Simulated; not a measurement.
A set of related cells and their volume per atom.

Cell A: Ir (fcc, Fm-3m), 1 atom in the cell; spin state with PBE: run without spin, k-point mesh 26×26×26 on the run's own vectors.
```
Ir
1.0
    0.00000     1.93575     1.93575
    1.93575     0.00000     1.93575
    1.93575     1.93575     0.00000
Ir
1
Direct
  0.00000   0.00000   0.00000
```

Cell B: Ir (diamond, Fd-3m), 2 atoms in the cell; this is a structure built by hand that this text hasn't matched to a measured one; spin state with PBE: run without spin, k-point mesh 18×18×18 on the run's own vectors.
```
Ir
1.0
    0.00000     2.78487     2.78487
    2.78487     0.00000     2.78487
    2.78487     2.78487     0.00000
Ir
2
Cartesian
  2.78487   2.78487   2.78487
  4.17730   4.17730   4.17730
```

Computed with an electronic-structure code (plane waves, PAW), the program's default PAW set. Each column's cells are at rest at that level. The structures are the rest points that the relaxations reached, not proven lowest. The meshes named are those of the closing points.

Values (Å³):

```json
[
 {"cell": "A", "PBE": "14.51", "r2SCAN (own geometry)": "14.21"},
 {"cell": "B", "PBE": "21.60", "r2SCAN (own geometry)": "21.10"}
]
```

With PBE the value of B exceeds that of A by 7.09 Å³. With r2SCAN (own geometry) the value of B exceeds that of A by 6.89 Å³.

The program is a quantum-chemistry and plane-wave code.
